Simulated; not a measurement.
input.yaml

```yaml
crystal:
  periodic: [false, false, false]
  atoms:
    - { symbol: B, position_ang: [0.058045, 0.069342, -0.001914] }
    - { symbol: O, position_ang: [-0.006406, -0.521027, 1.233871] }
    - { symbol: H, position_ang: [-0.86622, -0.423967, 1.643057] }
    - { symbol: "N", position_ang: [1.25816, 0.003909, -0.714212] }
    - { symbol: H, position_ang: [2.076227, -0.458828, -0.354895] }
    - { symbol: H, position_ang: [1.374289, 0.413549, -1.6218] }
    - { symbol: H, position_ang: [-0.889195, 0.635622, -0.477006] }
basis:
  gaussian: { orbitals: def2-TZVP }
hamiltonian:
  xc: pbe0
md:
  timestep: 0.5
  n_steps: 100
  ensemble: nve
  temperature: 500.0
  initial_velocities: maxwell_boltzmann
  seed: 768699
```

Launched with:

```bash
$ dft run input.yaml --threads 2 --pin off --max-ram 3072MiB --backend cpu --events-out ev --progress --plain --runs-dir out
```

Hardware: 2 threads of Arm Neoverse V2 (shared host).

Question: Roughly how long does this run take, and how much memory?

Answer: 100 s, with a peak of 0.18 GiB, for 101 ionic steps.
